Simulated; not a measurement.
Born–Oppenheimer molecular dynamics of C$_{2}$H$_{7}$B (10 atoms, charge 0, multiplicity 1). It starts from a relaxed structure.

All numbers below come from RKS PBE0-D4/def2-SVP.

```
ensemble             : NVT, Nosé–Hoover chain
time step            : 0.25 fs
steps asked          : 150
set temperature      : 2000 K
thermostat           : time constant 20 fs, chain length 5
temperature schedule : 37 steps to 2000 K, then 113 steps to 500 K
seed                 : 67648
```

First frame:

```xyz
10
Properties=species:S:1:pos:R:3
B 0.000 -0.086 -0.073
H -0.002 -0.276 1.130
C 1.378 0.092 -0.788
H 1.776 -0.939 -0.892
H 1.329 0.519 -1.801
H 2.125 0.630 -0.185
C -1.376 -0.038 -0.812
H -2.117 -0.749 -0.414
H -1.788 0.967 -0.581
H -1.325 -0.119 -1.908
```

Question: What does the run give?

Answer: All steps were run.

```yaml
steps_done: 150
time_covered: 37.5 fs
mean_temperature_over_the_second_half: 1787 K
spread_of_the_potential_energy_over_the_second_half: 31.0 meV per atom
mean_potential_energy_of_the_second_half_above_the_start: 94.1 meV per atom
```

The conserved energy stayed within 0.18 meV per atom of its start (net change 0.077 meV per atom), so the integration is sound. The schedule's set-point averaged 998 K over the second half and the system 1787 K, so it lags behind the ramp. A run of 0.037 ps of so small a system gives no equilibrium averages.

Question: What happens to the structure?

Answer: The same pairs are bonded in the first frame and the last. Pairs count as bonded within 1.25 times the sum of covalent radii (0.12 Å more for H–H). The details hang on the random start.

Question: How do temperature and energy run in time?

Answer: 
```json
{"time (fs)": "0", "T (K)": "2000", "potential energy less start (eV)": "0.000", "conserved less start (meV/atom)": "0.00"}
{"time (fs)": "1.75", "T (K)": "1719", "potential energy less start (eV)": "0.291", "conserved less start (meV/atom)": "0.07"}
{"time (fs)": "3.5", "T (K)": "1273", "potential energy less start (eV)": "0.757", "conserved less start (meV/atom)": "0.10"}
{"time (fs)": "5.25", "T (K)": "959", "potential energy less start (eV)": "1.091", "conserved less start (meV/atom)": "0.12"}
{"time (fs)": "7", "T (K)": "881", "potential energy less start (eV)": "1.186", "conserved less start (meV/atom)": "0.14"}
{"time (fs)": "8.75", "T (K)": "1173", "potential energy less start (eV)": "0.910", "conserved less start (meV/atom)": "0.11"}
{"time (fs)": "10.5", "T (K)": "1593", "potential energy less start (eV)": "0.521", "conserved less start (meV/atom)": "0.03"}
{"time (fs)": "12.25", "T (K)": "1657", "potential energy less start (eV)": "0.519", "conserved less start (meV/atom)": "0.06"}
{"time (fs)": "14", "T (K)": "1485", "potential energy less start (eV)": "0.761", "conserved less start (meV/atom)": "0.09"}
{"time (fs)": "15.75", "T (K)": "1302", "potential energy less start (eV)": "1.014", "conserved less start (meV/atom)": "0.09"}
{"time (fs)": "17.5", "T (K)": "1130", "potential energy less start (eV)": "1.252", "conserved less start (meV/atom)": "0.13"}
{"time (fs)": "19.25", "T (K)": "1172", "potential energy less start (eV)": "1.273", "conserved less start (meV/atom)": "0.15"}
{"time (fs)": "21", "T (K)": "1579", "potential energy less start (eV)": "0.933", "conserved less start (meV/atom)": "0.11"}
{"time (fs)": "22.75", "T (K)": "2050", "potential energy less start (eV)": "0.555", "conserved less start (meV/atom)": "0.05"}
{"time (fs)": "24.5", "T (K)": "2145", "potential energy less start (eV)": "0.565", "conserved less start (meV/atom)": "0.09"}
{"time (fs)": "26.25", "T (K)": "1966", "potential energy less start (eV)": "0.830", "conserved less start (meV/atom)": "0.10"}
{"time (fs)": "28", "T (K)": "1646", "potential energy less start (eV)": "1.208", "conserved less start (meV/atom)": "0.13"}
{"time (fs)": "29.75", "T (K)": "1427", "potential energy less start (eV)": "1.459", "conserved less start (meV/atom)": "0.16"}
{"time (fs)": "31.5", "T (K)": "1569", "potential energy less start (eV)": "1.322", "conserved less start (meV/atom)": "0.15"}
{"time (fs)": "33.25", "T (K)": "1918", "potential energy less start (eV)": "0.945", "conserved less start (meV/atom)": "0.09"}
{"time (fs)": "35", "T (K)": "2086", "potential energy less start (eV)": "0.699", "conserved less start (meV/atom)": "0.10"}
{"time (fs)": "36.75", "T (K)": "2021", "potential energy less start (eV)": "0.614", "conserved less start (meV/atom)": "0.08"}
```

Run time: 5.1 min on 1 thread of Arm Neoverse V1 (shared host), peak memory 0.12 GiB.
